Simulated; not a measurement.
# B3LYP/6-31G(d) (Cartesian functions) run of C4H9Cl (2-chlorobutane)

What is the energy change on altering one bond length of C4H9Cl (2-chlorobutane) at B3LYP/6-31G* (Cartesian functions)? 

Program for the calculation: unnamed code.

43 further runs of the same task are left out: 43 set aside as unsound or not needed. Runs told in other sessions of the task aren't counted.

### Step 1. The system as given

The species is C4H9Cl (14 atoms), meant as a singlet with charge 0. SMILES: `CCC(C)Cl`. The coordinates come from a PBE0-D4/def2-TZVP relaxation. This is one conformer, not always the lowest.

Bond lengths: C1–C2 1.516 Å, C2–C3 1.515 Å, C3–C4 1.510 Å, C3–Cl5 1.805 Å, C1–H6 1.092 Å, C1–H7 1.091 Å, C1–H8 1.094 Å, C2–H9 1.097 Å, C2–H10 1.095 Å, C3–H11 1.093 Å, C4–H12 1.094 Å, C4–H13 1.092 Å, C4–H14 1.090 Å. Some angles: C1–C2–C3 114.5°, C2–C3–C4 113.1°, C2–C3–Cl5 110.0°, C4–C3–Cl5 108.9°, C1–C2–H9 109.7°, C1–C2–H10 110.5°, C3–C2–H9 106.6°, C3–C2–H10 108.6°, C2–C1–H6 110.9°, C2–C1–H7 111.1°.

### Step 2. The energy at B3LYP/6-31G(d) (Cartesian functions)

File molecule.yaml:

```yaml
crystal:
  periodic: [false, false, false]
  atoms:
    - {symbol: C, position_ang: [-0.898350, 1.693310, 0.352980]}
    - {symbol: C, position_ang: [0.152250, 0.603810, 0.447270]}
    - {symbol: C, position_ang: [-0.121750, -0.611390, -0.415580]}
    - {symbol: C, position_ang: [0.878330, -1.723800, -0.207410]}
    - {symbol: Cl, position_ang: [-0.120760, -0.144680, -2.159400]}
    - {symbol: H, position_ang: [-0.659980, 2.522130, 1.022450]}
    - {symbol: H, position_ang: [-0.965140, 2.086800, -0.662610]}
    - {symbol: H, position_ang: [-1.885540, 1.313510, 0.630810]}
    - {symbol: H, position_ang: [0.222130, 0.245090, 1.481460]}
    - {symbol: H, position_ang: [1.139670, 0.999590, 0.188160]}
    - {symbol: H, position_ang: [-1.136720, -0.973550, -0.235740]}
    - {symbol: H, position_ang: [0.845260, -2.056610, 0.834090]}
    - {symbol: H, position_ang: [1.890510, -1.377260, -0.426300]}
    - {symbol: H, position_ang: [0.660080, -2.576950, -0.850190]}
basis:
  gaussian:
    orbitals: "6-31G*"
hamiltonian:
  xc: {name: B3LYP}
accuracy: high
output:
  orbitals: {seedname: orbitals}
```

Started as:

```bash
$ dft run molecule.yaml --threads 1 --pin off --max-ram 3480MiB --events-out events.jsonl --progress --plain --runs-dir runs
```

Log:

```text
Warning: RAYON_NUM_THREADS=1 ignored (pool sized by the plan → 1); use --threads N
Functional definition: B3LYP
  name "B3LYP"
  parameter a0 = 0.2
  parameter ax = 0.72
  parameter ac = 0.81
  exchange = (1 - a0 - ax)*slater_x + ax*b88_x + a0*exact_x
  correlation = (1 - ac)*vwn_rpa_c + ac*lyp_c
2378 factors; integrals over basis functions are off by at most 4.6e-9 eV
mean field evaluation 1: about -16810.8682 eV, gradient 5.4e1 eV
mean field evaluation 2: about -16808.1334 eV, gradient 6.3e1 eV
mean field evaluation 4: about -16817.9502 eV, gradient 2.6e0 eV
mean field evaluation 8: about -16818.1645 eV, gradient 1.7e-1 eV
mean field evaluation 16: about -16818.1646 eV, gradient 2.8e-5 eV
mean field -16818.16456934 eV, -618.0561481619 hartree, gradient 6.4e-8 eV, S^2 0.000000; 0 other end points of the search recorded, 0 dependent functions left out
reference -16818.16460802 eV, -618.0561495835 hartree; 25, 25 occupied and 72, 72 virtual orbitals, 2378 factors
Total energy: -16818.16460802 eV, -618.0561495835 hartree
```

Run time: 8.4 s. Hardware: 1 thread of Intel Xeon Platinum 8488C (Sapphire Rapids), shared host; peak memory 0.4 GiB.

### Step 3. The distorted shape

File in.yaml:

```yaml
crystal:
  periodic: [false, false, false]
  atoms:
    - {symbol: C, position_ang: [-0.898647, 1.553285, 0.876171]}
    - {symbol: C, position_ang: [0.151953, 0.463785, 0.970461]}
    - {symbol: C, position_ang: [-0.122047, -0.751415, 0.107611]}
    - {symbol: C, position_ang: [0.878033, -1.863825, 0.315781]}
    - {symbol: Cl, position_ang: [-0.120760, -0.144680, -2.159400]}
    - {symbol: H, position_ang: [-0.660277, 2.382105, 1.545641]}
    - {symbol: H, position_ang: [-0.965437, 1.946775, -0.139419]}
    - {symbol: H, position_ang: [-1.885837, 1.173485, 1.154001]}
    - {symbol: H, position_ang: [0.221833, 0.105065, 2.004651]}
    - {symbol: H, position_ang: [1.139373, 0.859565, 0.711351]}
    - {symbol: H, position_ang: [-1.137017, -1.113575, 0.287451]}
    - {symbol: H, position_ang: [0.844963, -2.196635, 1.357281]}
    - {symbol: H, position_ang: [1.890213, -1.517285, 0.096891]}
    - {symbol: H, position_ang: [0.659783, -2.716975, -0.326999]}
basis:
  gaussian:
    orbitals: "6-31G*"
hamiltonian:
  xc: {name: B3LYP}
accuracy: high
output: {orbitals: {seedname: orbitals}}
```

Started as:

```bash
$ dft run in.yaml --threads 1 --pin off --max-ram 3480MiB --events-out events.jsonl --progress --plain --runs-dir runs
```

Log, cut to the lines that bear on the results:

```text
Warning: RAYON_NUM_THREADS=1 ignored (pool sized by the plan → 1); use --threads N
[... 7 set-up lines as earlier in the session ...]
2349 factors; integrals over basis functions are off by at most 4.3e-9 eV
mean field evaluation 1: about -16810.4851 eV, gradient 5.2e1 eV
mean field evaluation 2: about -16808.8255 eV, gradient 5.7e1 eV
mean field evaluation 4: about -16816.9347 eV, gradient 3.9e0 eV
mean field evaluation 8: about -16817.1678 eV, gradient 2.3e-1 eV
mean field evaluation 16: about -16817.1679 eV, gradient 2.7e-5 eV
mean field -16817.16790555 eV, -618.0195214431 hartree, gradient 5.5e-8 eV, S^2 0.000000; 0 other end points of the search recorded, 0 dependent functions left out
reference -16817.16794538 eV, -618.0195229070 hartree; 25, 25 occupied and 72, 72 virtual orbitals, 2349 factors
Total energy: -16817.16794538 eV, -618.0195229070 hartree
```

Wall time 8.7 s (1 thread of Intel Xeon Platinum 8488C (Sapphire Rapids), shared host); peak memory 0.39 GiB.

### Step 4. Results

Level: B3LYP/6-31G* (Cartesian functions).

| quantity | value |
| --- | --- |
| first shape: total energy | -618.05615 Eh |
| first shape: HOMO energy | -7.83 eV |
| first shape: LUMO energy | 1.04 eV |
| first shape: HOMO–LUMO gap | 8.86 eV |
| distorted shape: total energy | -618.01952 Eh |
| distorted shape: HOMO energy | -7.39 eV |
| distorted shape: LUMO energy | -2.38 eV |
| distorted shape: HOMO–LUMO gap | 5.01 eV |
| energy change with the C3–Cl5 bond stretched from 1.805 to 2.347 Å | 0.997 eV |

In words: With the C3–Cl5 bond stretched from 1.805 to 2.347 Å the energy rises by 1.00 eV (96.2 kJ/mol). The first shape isn't relaxed at this level, so the change isn't measured from a minimum.
